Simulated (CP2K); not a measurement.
# C4H2N− (SMILES C#C[CH-]C#N), step by step, part 2 of 2

CP2K 2026.2. The steps go on from the part before.

### Step 4. The triplet: a geometry optimisation at PM3 (run 3)

The input, molecule.xyz:

```xyz
7

C      4.523114     4.503977     7.937223
C      5.120563     5.057902     7.050868
C      5.833447     5.686502     6.054665
C      5.221925     6.225752     4.948537
N      4.721740     6.696833     3.991028
H      3.991893     4.019299     8.711540
H      6.916379     5.762919     6.145209
```

The input, gas.inp:

```
&GLOBAL
    PROJECT_NAME gas
    RUN_TYPE GEO_OPT
    PRINT_LEVEL LOW
&END GLOBAL

&FORCE_EVAL
    METHOD Quickstep
    &DFT
        CHARGE -1
        MULTIPLICITY 3
        UKS T
        &QS
            METHOD PM3
            EPS_DEFAULT 1.0E-10
            &SE
                &COULOMB
                    CUTOFF [angstrom] 50
                    RC_RANGE [angstrom] 0
                &END COULOMB
                &EXCHANGE
                    CUTOFF [angstrom] 50
                    RC_RANGE [angstrom] 0
                &END EXCHANGE
            &END SE
        &END QS
        &POISSON
            PERIODIC NONE
            POISSON_SOLVER ANALYTIC
        &END POISSON
        &SCF
            SCF_GUESS ATOMIC
            EPS_SCF 1.0E-07
            MAX_SCF 100
            ADDED_MOS 8
            &DIAGONALIZATION
                ALGORITHM STANDARD
            &END DIAGONALIZATION
            &MIXING
                METHOD DIRECT_P_MIXING
                ALPHA 0.4
            &END MIXING
        &END SCF
        &PRINT
            &MOMENTS
                PERIODIC F
                REFERENCE COM
                MAX_MOMENT 1
            &END MOMENTS
            &MULLIKEN OFF
            &END MULLIKEN
            &HIRSHFELD OFF
            &END HIRSHFELD
        &END PRINT
    &END DFT
    &SUBSYS
        &CELL
            ABC 10.9 10.7 12.7
            PERIODIC NONE
        &END CELL
        &TOPOLOGY
            COORD_FILE_NAME molecule.xyz
            COORD_FILE_FORMAT XYZ
            &CENTER_COORDINATES
            &END CENTER_COORDINATES
        &END TOPOLOGY
    &END SUBSYS
&END FORCE_EVAL

&MOTION
    &GEO_OPT
        OPTIMIZER BFGS
        MAX_ITER 100
        MAX_FORCE 4.5E-04
        RMS_FORCE 3.0E-04
    &END GEO_OPT
    &PRINT
        &TRAJECTORY
            &EACH
                GEO_OPT 1
            &END EACH
        &END TRAJECTORY
        &FORCES ON
            &EACH
                GEO_OPT 1
            &END EACH
        &END FORCES
        &RESTART OFF
        &END RESTART
        &RESTART_HISTORY OFF
        &END RESTART_HISTORY
    &END PRINT
&END MOTION
```

Started as:

```
$ OMP_NUM_THREADS=1 cp2k.psmp gas.inp > gas.out
```

Standard output:

```text
CP2K| version string:                                       CP2K version 2026.2
 CP2K| Input file name                                                   gas.inp

 GLOBAL| Basis set file name                                           BASIS_SET
 GLOBAL| Potential file name                                           POTENTIAL
 GLOBAL| Coordinate file name                                       molecule.xyz
 GLOBAL| Method name                                                        CP2K
 GLOBAL| Project name                                                        gas
 GLOBAL| Run type                                                        GEO_OPT
 GLOBAL| FFT library                                                       FFTW3
 GLOBAL| Diagonalization library                                       ScaLAPACK
 GLOBAL| Global print level                                                  LOW
 GLOBAL| Total number of message passing processes                             1
 GLOBAL| Number of threads for this process                                    1
 GLOBAL| CPU model name                                                  UNKNOWN

 GENERATE|  Preliminary Number of Bonds generated:                             0
 GENERATE|  Achieved consistency in connectivity generation.

                                   2008 - 2015

 SEMIEMPIRICAL|                             Coulomb Integral cutoff/taper values
 SEMIEMPIRICAL| Cutoff [a.u.]                                             94.486
 SEMIEMPIRICAL| Taper  [a.u.]                                             94.486
 SEMIEMPIRICAL| Range  [a.u.]                                              0.000

 SEMIEMPIRICAL|                            Exchange Integral cutoff/taper values
 SEMIEMPIRICAL| Cutoff [a.u.]                                             94.486
 SEMIEMPIRICAL| Taper  [a.u.]                                             94.486
 SEMIEMPIRICAL| Range  [a.u.]                                              0.000

 TOTAL NUMBERS AND MAXIMUM NUMBERS

  Total number of            - Atomic kinds:                                   3
                             - Atoms:                                          7
                             - Shell sets:                                    12
                             - Shells:                                        12
                             - Primitive Cartesian functions:                 72
                             - Cartesian basis functions:                     22
                             - Spherical basis functions:                     22

  Maximum angular momentum of the orbital basis functions:                     1

 SCF PARAMETERS         Density guess:                                    ATOMIC
                        --------------------------------------------------------
                        max_scf:                                             100
                        max_scf_history:                                       0
                        max_diis:                                              4
                        --------------------------------------------------------
                        eps_scf:                                        1.00E-07
                        eps_scf_history:                                0.00E+00
                        eps_diis:                                       1.00E-01
                        eps_eigval:                                     1.00E-05
                        --------------------------------------------------------
                        level_shift [a.u.]:                             0.000000
                        added MOs                                         8    8
                        --------------------------------------------------------
                        Mixing method:                           DIRECT_P_MIXING
                        --------------------------------------------------------
                        No outer SCF

 BFGS| Use rational function optimization for step estimation:                NO
 BFGS| Use model Hessian for initial guess:                                  YES
 BFGS| Restart Hessian:                                                       NO
 BFGS| Trust radius:                                                       0.472

 *******************************************************************************
 ***                     STARTING GEOMETRY OPTIMIZATION                      ***
 ***                                   BFGS                                  ***
 *******************************************************************************

 Extrapolation method: initial_guess

 Spin 1

 Number of electrons:                                                         13
 Number of occupied orbitals:                                                 13
 Number of molecular orbitals:                                                21

 Spin 2

 Number of electrons:                                                         11
 Number of occupied orbitals:                                                 11
 Number of molecular orbitals:                                                19

 Number of orbital functions:                                                 22
 Number of independent orbital functions:                                     22

 SCF WAVEFUNCTION OPTIMIZATION

  Step     Update method      Time    Convergence         Total energy    Change
  ------------------------------------------------------------------------------
     1 P_Mix/Diag. 0.40E+00    0.0     0.37824873       -17.9161581654 -1.79E+01
     2 P_Mix/Diag. 0.40E+00    0.0     0.24685304       -20.0104531483 -2.09E+00
     3 P_Mix/Diag. 0.40E+00    0.0     0.15295427       -21.5625025073 -1.55E+00
     4 P_Mix/Diag. 0.40E+00    0.0     0.09435964       -22.6028612791 -1.04E+00
     5 DIIS/Diag.  0.38E-02    0.0     0.09651712       -23.2676730321 -6.65E-01
     6 DIIS/Diag.  0.50E-02    0.0     0.04372732       -24.3360645484 -1.07E+00
     7 DIIS/Diag.  0.55E-02    0.0     0.01549885       -24.3293823594  6.68E-03
     8 DIIS/Diag.  0.60E-02    0.0     0.06423055       -24.3305887607 -1.21E-03
     9 DIIS/Diag.  0.85E-02    0.0     0.06869807       -24.3200183720  1.06E-02
    10 DIIS/Diag.  0.46E-02    0.0     0.08136194       -24.3326637822 -1.26E-02
    11 DIIS/Diag.  0.42E-02    0.0     0.07878550       -24.3229899347  9.67E-03
    12 DIIS/Diag.  0.56E-02    0.0     0.00144476       -24.3156654281  7.32E-03
    13 DIIS/Diag.  0.57E-02    0.0     0.00361150       -24.3156992382 -3.38E-05
    14 DIIS/Diag.  0.56E-02    0.0     0.08631596       -24.3159573374 -2.58E-04
    15 DIIS/Diag.  0.36E-02    0.0     0.00723852       -24.3240384748 -8.08E-03
    16 DIIS/Diag.  0.35E-02    0.0     0.00219738       -24.3246750494 -6.37E-04
    17 DIIS/Diag.  0.36E-02    0.0     0.00245223       -24.3248659348 -1.91E-04
    18 DIIS/Diag.  0.36E-02    0.0     0.00674849       -24.3250202875 -1.54E-04
    19 DIIS/Diag.  0.37E-02    0.0     0.06636106       -24.3253186637 -2.98E-04
    20 DIIS/Diag.  0.29E-02    0.0     0.02363426       -24.3190335127  6.29E-03
    21 DIIS/Diag.  0.27E-02    0.0     0.01445094       -24.3177695980  1.26E-03
    22 DIIS/Diag.  0.21E-02    0.0     0.02279117       -24.3189796818 -1.21E-03
    23 DIIS/Diag.  0.30E-02    0.0     0.01832888       -24.3181422398  8.37E-04
    24 DIIS/Diag.  0.23E-02    0.0     0.01550197       -24.3194410192 -1.30E-03
    25 DIIS/Diag.  0.21E-02    0.0     0.00545315       -24.3203354267 -8.94E-04
    26 DIIS/Diag.  0.21E-02    0.0     0.01833580       -24.3200718724  2.64E-04
    27 DIIS/Diag.  0.18E-02    0.0     0.00414447       -24.3197935056  2.78E-04
    28 DIIS/Diag.  0.18E-02    0.0     0.00172237       -24.3198125146 -1.90E-05
    29 DIIS/Diag.  0.18E-02    0.0     0.00718288       -24.3197806177  3.19E-05
    30 DIIS/Diag.  0.18E-02    0.0     0.00759325       -24.3201281257 -3.48E-04
    31 DIIS/Diag.  0.18E-02    0.0     0.01927316       -24.3197647191  3.63E-04
    32 DIIS/Diag.  0.20E-02    0.0     0.00256286       -24.3192644518  5.00E-04
    33 DIIS/Diag.  0.19E-02    0.0     0.02141310       -24.3192044926  6.00E-05
    34 DIIS/Diag.  0.17E-02    0.0     0.03215141       -24.3187605591  4.44E-04
    35 DIIS/Diag.  0.13E-02    0.0     0.00771900       -24.3185065567  2.54E-04
    36 DIIS/Diag.  0.14E-02    0.0     0.00822294       -24.3185941400 -8.76E-05
    37 DIIS/Diag.  0.12E-02    0.0     0.01985784       -24.3183652483  2.29E-04
    38 DIIS/Diag.  0.98E-03    0.0     0.01996101       -24.3179262447  4.39E-04
    39 DIIS/Diag.  0.81E-03    0.0     0.00800116       -24.3177039245  2.22E-04
    40 DIIS/Diag.  0.65E-03    0.0     0.00208736       -24.3176539826  4.99E-05
    41 DIIS/Diag.  0.62E-03    0.0     0.00337771       -24.3176617848 -7.80E-06
    42 DIIS/Diag.  0.62E-03    0.0     0.00880405       -24.3176906644 -2.89E-05
    43 DIIS/Diag.  0.60E-03    0.0     0.00087562       -24.3176765237  1.41E-05
    44 DIIS/Diag.  0.60E-03    0.0     0.00327326       -24.3176694088  7.11E-06
    45 DIIS/Diag.  0.65E-03    0.0     0.00395234       -24.3177037660 -3.44E-05
    46 DIIS/Diag.  0.61E-03    0.0     0.00375492       -24.3176612859  4.25E-05
    47 DIIS/Diag.  0.61E-03    0.0     0.00228660       -24.3176405321  2.08E-05
    48 DIIS/Diag.  0.60E-03    0.0     0.00177400       -24.3176386313  1.90E-06
    49 DIIS/Diag.  0.59E-03    0.0     0.00579710       -24.3176409078 -2.28E-06
    50 DIIS/Diag.  0.67E-03    0.0     0.00769163       -24.3176972958 -5.64E-05
    51 DIIS/Diag.  0.61E-03    0.0     0.00150676       -24.3176220850  7.52E-05
    52 DIIS/Diag.  0.62E-03    0.0     0.00322067       -24.3176357627 -1.37E-05
    53 DIIS/Diag.  0.64E-03    0.0     0.00333878       -24.3176530609 -1.73E-05
    54 DIIS/Diag.  0.64E-03    0.0     0.00071742       -24.3176316394  2.14E-05
    55 DIIS/Diag.  0.65E-03    0.0     0.00657021       -24.3176390005 -7.36E-06
    56 DIIS/Diag.  0.56E-03    0.0     0.00123388       -24.3175665635  7.24E-05
    57 DIIS/Diag.  0.55E-03    0.0     0.00694262       -24.3175544703  1.21E-05
    58 DIIS/Diag.  0.53E-03    0.0     0.00221117       -24.3174923458  6.21E-05
    59 DIIS/Diag.  0.52E-03    0.0     0.00069319       -24.3175083739 -1.60E-05
    60 DIIS/Diag.  0.54E-03    0.0     0.00270321       -24.3175112502 -2.88E-06
    61 DIIS/Diag.  0.63E-03    0.0     0.00419866       -24.3175396815 -2.84E-05
    62 DIIS/Diag.  0.65E-03    0.0     0.02067360       -24.3175802592 -4.06E-05
    63 DIIS/Diag.  0.60E-03    0.0     0.03040530       -24.3173810709  1.99E-04
    64 DIIS/Diag.  0.56E-03    0.0     0.02241183       -24.3176535744 -2.73E-04
    65 DIIS/Diag.  0.60E-03    0.0     0.01440124       -24.3174627160  1.91E-04
    66 DIIS/Diag.  0.75E-03    0.0     0.02294148       -24.3173415550  1.21E-04
    67 DIIS/Diag.  0.11E-02    0.0     0.05753580       -24.3170548391  2.87E-04
    68 DIIS/Diag.  0.73E-03    0.0     0.01862217       -24.3176504396 -5.96E-04
    69 DIIS/Diag.  0.73E-03    0.0     0.02358051       -24.3178310861 -1.81E-04
    70 DIIS/Diag.  0.88E-03    0.0     0.01634917       -24.3176195273  2.12E-04
    71 DIIS/Diag.  0.88E-03    0.0     0.06399674       -24.3177569338 -1.37E-04
    72 DIIS/Diag.  0.12E-02    0.0     0.09214274       -24.3171204524  6.36E-04
    73 DIIS/Diag.  0.10E-02    0.0     0.04773837       -24.3181790385 -1.06E-03
    74 DIIS/Diag.  0.99E-03    0.0     0.01139627       -24.3175739968  6.05E-04
    75 DIIS/Diag.  0.69E-03    0.0     0.02059292       -24.3176779470 -1.04E-04
    76 DIIS/Diag.  0.71E-03    0.0     0.00673663       -24.3174906954  1.87E-04
    77 DIIS/Diag.  0.72E-03    0.0     0.00305693       -24.3174192488  7.14E-05
    78 DIIS/Diag.  0.66E-03    0.0     0.01594862       -24.3173981575  2.11E-05
    79 DIIS/Diag.  0.77E-03    0.0     0.02650281       -24.3172440791  1.54E-04
    80 DIIS/Diag.  0.62E-03    0.0     0.03703424       -24.3174991392 -2.55E-04
    81 DIIS/Diag.  0.68E-03    0.0     0.05959670       -24.3178390442 -3.40E-04
    82 DIIS/Diag.  0.96E-03    0.0     0.02732838       -24.3172695205  5.70E-04
    83 DIIS/Diag.  0.21E-02    0.0     0.02040875       -24.3168114690  4.58E-04
    84 DIIS/Diag.  0.11E-02    0.0     0.01710630       -24.3172072729 -3.96E-04
    85 DIIS/Diag.  0.17E-02    0.0     0.05567918       -24.3169128128  2.94E-04
    86 DIIS/Diag.  0.61E-03    0.0     0.02260693       -24.3175789610 -6.66E-04
    87 DIIS/Diag.  0.70E-03    0.0     0.07042241       -24.3177968315 -2.18E-04
    88 DIIS/Diag.  0.15E-02    0.0     0.01925316       -24.3170449749  7.52E-04
    89 DIIS/Diag.  0.10E-02    0.0     0.02159971       -24.3172743878 -2.29E-04
    90 DIIS/Diag.  0.86E-03    0.0     0.02691090       -24.3174731300 -1.99E-04
    91 DIIS/Diag.  0.96E-03    0.0     0.02819290       -24.3177325784 -2.59E-04
    92 DIIS/Diag.  0.99E-03    0.0     0.02329832       -24.3174575205  2.75E-04
    93 DIIS/Diag.  0.95E-03    0.0     0.07489971       -24.3176617859 -2.04E-04
    94 DIIS/Diag.  0.16E-02    0.0     0.19040178       -24.3168623706  7.99E-04
    95 P_Mix/Diag. 0.40E+00    0.0     0.01106356       -24.3196433063 -2.78E-03
    96 DIIS/Diag.  0.87E-03    0.0     0.02093438       -24.3197902120 -1.47E-04
    97 DIIS/Diag.  0.17E-02    0.0     0.04548679       -24.3193157136  4.74E-04
    98 DIIS/Diag.  0.25E-02    0.0     0.01666511       -24.3208624061 -1.55E-03
    99 DIIS/Diag.  0.22E-02    0.0     0.00248854       -24.3202128778  6.50E-04
   100 DIIS/Diag.  0.22E-02    0.0     0.11178267       -24.3201321811  8.07E-05

  Leaving inner SCF loop after reaching   100 steps.

  Core-core repulsion energy [eV]:                           1283.34620497744140
  Core Hamiltonian energy [eV]:                             -1051.24268073704457
  Two-electron integral energy [eV]:                        -1787.77595292618707
  Electronic energy [eV]:                                   -1945.13065720013810

  Total energy [eV]:                                         -661.78445222269670

  Atomic reference energy [eV]:                               667.74090639631163
  Heat of formation [kcal/mol]:                               137.35910726209960

 *******************************************************************************
 *   ___                                                                       *
 *  /   \                                                                      *
 * [ABORT]                                                                     *
 *  \___/     SCF run NOT converged. To continue the calculation regardless,   *
 *    |             please set the keyword IGNORE_CONVERGENCE_FAILURE.         *
 *  O/|                                                                        *
 * /| |                                                                        *
 * / \                                                            qs_scf.F:702 *
 *******************************************************************************

 ===== Routine Calling Stack =====

            7 scf_env_do_scf
            6 qs_energies
            5 qs_forces
            4 cp_eval_at
            3 geoopt_bfgs
            2 cp_geo_opt
            1 CP2K

Program received signal SIGABRT: Process abort signal.

Backtrace for this error:
#0  0x430a4750f957 in ???
#1  0x430a67dc4cac in __pthread_kill_implementation
#2  0x430a67d6bfb7 in raise
#3  0x430a67d55d37 in abort
#4  0x430a47be2d83 in ???
#5  0x430a47be4297 in ???
#6  0x430a48ab99ab in ???
#7  0x430a48ac3c7b in ???
#8  0x430a4893555b in ???
#9  0x430a477c4d13 in ???
#10  0x430a475ba0cf in ???
#11  0x430a4908f98b in ???
#12  0x430a49d514c3 in ???
#13  0x430a4908ed83 in ???
#14  0x430a47e96f57 in ???
#15  0x430a47e99d0b in ???
#16  0x430a475b0db3 in ???
#17  0x430a475aef13 in ???
#18  0x430a67d56573 in __libc_start_call_main
#19  0x430a67d56657 in __libc_start_main_impl
#20  0x430a475af06f in ???
#21  0xffffffffffffffff in ???
```

Wall time 0.66 s (1 thread of Arm Neoverse N1, shared host); peak memory 0.14 GiB.

The iterations ended before the threshold was met.

### Step 5. What came out

What follows sums up all 2 parts.

| quantity | value |
| --- | --- |
| run 1, PM3: total energy at the end | -24.44080 Eh |
| run 1, PM3: heat of formation | 61.6 kcal/mol |
| triplet, run 2 | no result (not converged) |
| triplet, run 3 | no result (not converged) |

**Reading.** The optimisation (run 1, PM3) took 9 steps. 2 of the 3 runs did not end normally.
